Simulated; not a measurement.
Results of PBEsol (plane waves, PAW) for solid ammonia.

Run with plane-wave cutoff 520 eV, 8×8×8 k mesh, Fermi–Dirac smearing 0.01 eV, scalar-relativistic PAW data made under PBE.

The cell is scaled about its equilibrium volume:

Shape and atoms are relaxed at each volume.

| V (Å³/atom) | P (GPa) | direct gap at Γ (eV) |
|---|---|---|
| 7.350 | 0.37 | 4.464 |
| 7.503 | 0.15 | 4.419 |
| 7.656 | -0.01 | 4.377 |
| 7.809 | -0.20 | 4.337 |
| 7.963 | -0.35 | 4.302 |

A straight line through the gaps at Γ against ln V gives a volume deformation potential dE_g(Γ)/d ln V of -2.0 eV: the gap at Γ widens under compression.

Note: the cell comes from a level without a dispersion term, which matters for the spacing of layers, chains or molecules.

The program is an electronic-structure code.
